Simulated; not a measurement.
Coupled-cluster run, C₆H₈ (`CC=C=C=CC`).

```yaml
crystal:
  periodic: [false, false, false]
  atoms:
    - {symbol: C, position_ang: [0.644842, -2.952805, 0.412420]}
    - {symbol: C, position_ang: [1.112216, -1.596375, -0.000272]}
    - {symbol: C, position_ang: [0.366025, -0.515241, 0.001876]}
    - {symbol: C, position_ang: [-0.363429, 0.517031, 0.006656]}
    - {symbol: C, position_ang: [-1.110927, 1.597270, 0.004568]}
    - {symbol: C, position_ang: [-0.645486, 2.952391, -0.414505]}
    - {symbol: H, position_ang: [-0.399262, -2.935409, 0.723686]}
    - {symbol: H, position_ang: [0.751278, -3.665855, -0.411564]}
    - {symbol: H, position_ang: [1.249712, -3.335264, 1.240940]}
    - {symbol: H, position_ang: [2.147035, -1.507208, -0.326984]}
    - {symbol: H, position_ang: [-2.146517, 1.507536, 0.328671]}
    - {symbol: H, position_ang: [-1.244736, 3.325584, -1.251360]}
    - {symbol: H, position_ang: [0.401270, 2.936766, -0.716809]}
    - {symbol: H, position_ang: [-0.762024, 3.671588, 0.402654]}
basis:
  gaussian: {orbitals: def2-TZVPP}
correlation: {method: ccsd_t}
output: {orbitals: {seedname: orbitals}}
```

```sh
$ dft run in.yaml --threads 4 --pin off --events-out ev --progress --plain --max-ram 10444MiB
```

Log, shortened:

```
Functional definition: HF
1759 factors; integrals over basis functions are off by at most 9.4e-4 eV
mean field evaluation 1: about -6304.7611 eV, gradient 3.6e1 eV
mean field evaluation 2: about -6305.0928 eV, gradient 3.6e1 eV
mean field evaluation 4: about -6309.1078 eV, gradient 3.6e0 eV
mean field evaluation 8: about -6309.1635 eV, gradient 3.1e-1 eV
mean field -6309.16390196 eV, -231.8574968922 hartree, gradient 2.8e-6 eV, S^2 0.000000; 0 other end points of the search recorded, 0 dependent functions left out; unrestricted orbitals would lower it
6 core orbitals not correlated: weight in the atoms' cores, before any rotation towards them, 1.000 or more for the frozen orbitals, at most 0.000 for the correlated occupied ones
reference -6309.16390196 eV, -231.8574968922 hartree; 16, 16 occupied and 276, 276 virtual orbitals, 1759 factors
second order -26.37650480 eV of doubles, -0.00000000 eV of singles
cycle   1  -26.71607414 eV  change   -3.4e-1 eV  update   1.2e-1
cycle   2  -27.40585641 eV  change   -6.9e-1 eV  update   4.3e-2
cycle   3  -27.60251481 eV  change   -2.0e-1 eV  update   2.1e-2
cycle   4  -27.60141875 eV  change    1.1e-3 eV  update   6.5e-3
cycle   5  -27.60152007 eV  change   -1.0e-4 eV  update   3.0e-3
cycle   6  -27.60244569 eV  change   -9.3e-4 eV  update   8.8e-4
cycle   7  -27.60212269 eV  change    3.2e-4 eV  update   4.0e-4
cycle   8  -27.60211836 eV  change    4.3e-6 eV  update   1.5e-4
cycle   9  -27.60214255 eV  change   -2.4e-5 eV  update   5.9e-5
cycle  10  -27.60210598 eV  change    3.7e-5 eV  update   2.2e-5
perturbative correction -1.35939842 eV, -0.0499569706 hartree
Total energy: -6338.12540636 eV, -232.9218125481 hartree
```

It took 19 min on 4 threads of an Arm Neoverse V1 on a shared host, with 3.9 GiB of host memory at the peak.

The correlation energy is -28.962 eV, 4.7 % of it from (T); the T1 diagnostic reads 0.0126.
